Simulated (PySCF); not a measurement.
Method used: delta-SCF UKS SCAN, pcX-2 on the ionised atom, pcseg-1 elsewhere, spin-free X2C (PySCF). Geometries: PBE0-D3(BJ)/def2-SVP; isolated species, one conformer each. Kα1 is taken as the energy difference of the 1s-hole and 2p3/2-hole states at the ground state's geometry. The 2p values add to the ΔSCF energy of one spin-free hole a correction within the shell (spin–orbit coupling, ligand field).

| site | Cl 2p3/2 (eV) |
| --- | --- |
| chlorine in `C=C([S-])Cl` | 200.29 |
| chlorine in `c1c(ncs1)Cl` | 206.52 |
| chlorine in `c1(cnsc1)Cl` | 206.73 |

**Question.** What are the Cl 1s binding energies, and the Kα1 emission energies that follow?

**Answer.** 
```csv
site,bonded to,1s (eV),2p3/2 (eV),Kα1 = 1s − 2p3/2 (eV)
chlorine in `C=C([S-])Cl`,C,2822.86,200.29,2622.57
chlorine in `c1c(ncs1)Cl`,C,2829.13,206.52,2622.61
chlorine in `c1(cnsc1)Cl`,C,2829.37,206.73,2622.64
```

Ranges: 1s 6.51 eV, 2p3/2 6.44 eV, Kα1 0.07 eV. A straight-line fit of 1s on 2p3/2 has slope 1.01.

Run times: 3 timed runs behind this (inputs of 6 to 8 atoms) took 31 to 54 s of wall time each, on one thread (processor not recorded).
